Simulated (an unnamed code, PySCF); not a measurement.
Gas-phase reaction (SMILES): C/C=C(\C)CC + 4 C (CH4) → C=C (C2H4) [ethene] + 4 CC (C2H6) [ethane]; bond separation energy.

Each molecule is optimised on its own at B3LYP-D3(BJ)/def2-TZVP (unnamed code), one conformer each, not searched for the lowest. Correlated levels leave the core frozen unless marked. Spin-orbit coupling is left out. No relativistic terms. CBS marks a two-point X^-3 extrapolation of the correlation energy; Hartree-Fock from the larger set. The bracket is a focal-point correction in the basis named. Thermal terms are rigid-rotor harmonic-oscillator values from B3LYP-D3(BJ) frequencies (PySCF) at 298.15 K and 1 atm. 1 Eh = 627.5095 kcal/mol.

```csv
species,"E, RI-MP2/CBS(cc-pVTZ,cc-pVQZ)+[CCSD(T)-MP2]/cc-pVTZ (unnamed code) (Eh)","E, wB97M-V/def2-TZVPD (unnamed code) (Eh)",H - E (Eh),G - E (Eh)
C/C=C(\C)CC,-235.53056,-235.79367,0.17342,0.13190
C (CH4),-40.46125,-40.49098,0.04840,0.02728
C=C (C2H4),-78.47961,-78.56640,0.05494,0.03009
CC (C2H6),-79.71807,-79.79204,0.07887,0.05302
```

Work out ΔE and ΔH, ΔG, ΔS and the equilibrium constant at 298.15 K at the first level, then ΔH at the second.


1. ΔE = [(-78.47961) + 4×(-79.71807)] - [(-235.53056) + 4×(-40.46125)] = 0.02367 Eh = 14.9 kcal/mol at RI-MP2/CBS(cc-pVTZ,cc-pVQZ)+[CCSD(T)-MP2]/cc-pVTZ.
2. The terms H - E add up to 0.00340 Eh, so ΔH = (0.02367 + (0.00340))×627.5095 = 17.0 kcal/mol.
3. The terms G - E add up to 0.00115 Eh, so ΔG = 15.6 kcal/mol, and ΔS = (0.00340 - (0.00115))×627509.5/298.15 = 4.7 cal/(mol K).
4. log10 K = -ΔG/(RT ln 10) = -11.4, with RT ln 10 = 1.3642 kcal/mol.
5. At wB97M-V/def2-TZVPD the same steps give ΔE = 14.5 and ΔH = 16.6 kcal/mol, a shift of -0.4 from the first level.
6. Tabulated enthalpies of formation (C/C=C(\C)CC -15.1 kcal/mol, CRC Handbook; C (CH4) -17.8 kcal/mol, ATcT 1.112; C=C (C2H4) 12.6 kcal/mol, ATcT 1.112; CC (C2H6) -20.0 kcal/mol, ATcT 1.112) give ΔH = 18.9, so the errors are -1.9 and -2.3 kcal/mol; the tables hold anharmonic motion, scalar relativity, and any other conformers, which both levels lack, and core correlation, which the frozen-core level lacks. G2/97 and CRC values are older and not checked against later work.
